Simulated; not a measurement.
Input file for the program: R-SVWN5/def2-TZVPPD on CH3F (SMILES CF). Files ending in .json are basis or fitting sets from the Basis Set Exchange.

Input:
```yaml
crystal:
  periodic: [false, false, false]
  atoms:
    - {symbol: C, position_ang: [0.16294404, -0.26083663, -0.45663354]}
    - {symbol: F, position_ang: [0.45127305, 1.04163771, -0.03604718]}
    - {symbol: H, position_ang: [1.00099381, -0.62231485, -1.05313360]}
    - {symbol: H, position_ang: [0.02099562, -0.88177696, 0.42650337]}
    - {symbol: H, position_ang: [-0.74462811, -0.23349629, -1.06025804]}
basis:
  gaussian:
    orbitals: def2-TZVPPD.json
hamiltonian:
  xc: {name: SVWN5}
scf: {lower_state_search: off}
```

Predict the final total energy.

-138.7796 hartree.
